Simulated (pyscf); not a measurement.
Optimised with ωB97X-D3(BJ)/def2-SVP in PySCF.

**Question.** Estimate by transition-state theory (the high-pressure limit) the rate constant of H₃C–O–RuH(=O)(=O)=O (SMILES C[O][RuH](=[O])(=[O])=[O]) -> O=Ru(=O)=O (SMILES [O]=[Ru](=[O])=[O]) [singlet] + H₃C–OH (SMILES CO) (singlet surface; O–Ru, H–Ru broken, H–O formed) at 298 K, with ωB97M-D3(BJ)/def2-TZVP energies (ideal gas, 1 atm, RRHO with modes under 100 cm⁻¹ raised to 100, one conformer, R ln 2 for chiral ones without a mode under 150 cm⁻¹; no tunnelling).

**Answer.** The electronic barrier is 6.3 kcal/mol and the thermal terms add -2.0, so ΔG‡ = 4.4 kcal/mol. With k_BT/h = 6.21e+12 s⁻¹ and RT = 0.592 kcal/mol, k = 3.9e+09 s⁻¹, a half-life of 1.8e-10 s through this channel alone. Wigner's tunnelling factor for 976i cm⁻¹ would be 1.92, likely too low at so high a frequency. A shift of 1 kcal/mol in the barrier changes k by a factor 5.4. On the product side the descent ends in a complex, 4.6 kcal/mol under the separated species and 57.7 kcal/mol under the saddle at ωB97X-D3(BJ)/def2-TZVP. The other spin state of O=Ru(=O)=O [singlet] is not in these data. H₃C–O–RuH(=O)(=O)=O lies 83.7 kcal/mol over its isomer H₃C–O–Ru(=O)(=O)–OH [singlet] (electronic energy, ωB97M-D3(BJ)). This is the saddle that the search found; another between the same sides may lie lower. One closed-shell reference is unstable to symmetry breaking; treat the single-reference values with care. Elements past Kr carry the def2 core potentials, without spin-orbit coupling.
